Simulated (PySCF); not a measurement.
SMILES c1ccncc1 (C5H5N) (PBE0/def2-SVP optimised geometry):

```
11

C     -0.736    -1.195     0.000
C      0.657    -1.237     0.000
C      1.356    -0.029     0.000
N      0.764     1.163     0.000
C     -0.566     1.194     0.000
C     -1.363     0.048     0.000
H     -1.322    -2.117     0.000
H      1.196    -2.187     0.000
H      2.452    -0.029     0.000
H     -1.031     2.187     0.000
H     -2.452     0.134     0.000
```

Calculation: PBE0/def2-TZVP in PySCF.

Problem. What are the frontier orbital energies and the dipole moment?

Solution. HOMO-2 -8.36 eV, HOMO-1 -7.63 eV, HOMO -7.40 eV, LUMO -0.83 eV, LUMO+1 -0.50 eV; dipole moment 2.21 D.

On the same geometry PBE/def2-TZVP run with PySCF gives HOMO-2 -7.30 eV, HOMO-1 -6.67 eV, HOMO -5.84 eV, LUMO -1.78 eV, LUMO+1 -1.47 eV; dipole moment 2.15 D.

Meta-Löwdin charges at PBE0/def2-TZVP: C1 -0.09, C2 -0.15, C3 0.00, N4 -0.25, C5 0.00, C6 -0.15, H7 0.13, H8 0.13, H9 0.12, H10 0.12, H11 0.13.
